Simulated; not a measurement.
Molecule: sum formula BHF$_{2}$ (charge 0, singlet). SMILES: FBF
Coordinates optimised at B3LYP-D3(BJ)/def2-TZVP:
```xyz
4

B     -0.0358     0.4575    -0.0086
F      1.1436    -0.1299     0.0131
F     -1.1094    -0.3065    -0.0048
H     -0.1284     1.6405    -0.0310
```

Parts of the frozen-core correlation energy in cc-pVDZ (hartree). Frozen orbitals: 3; correlated occupied orbitals by spin: 9 and 9; virtual: 35 and 35. Spin-orbit coupling is left out. Non-relativistic.

```tsv
term	value
reference (HF)	-224.26659
MP2 opposite-spin	-0.33564
MP2 same-spin	-0.12175
CCSD correlation	-0.46900
(T)	-0.00822
CCSDT minus CCSD(T)	-0.00043
T1 diagnostic	0.014
largest doubles amplitude	0.031
```
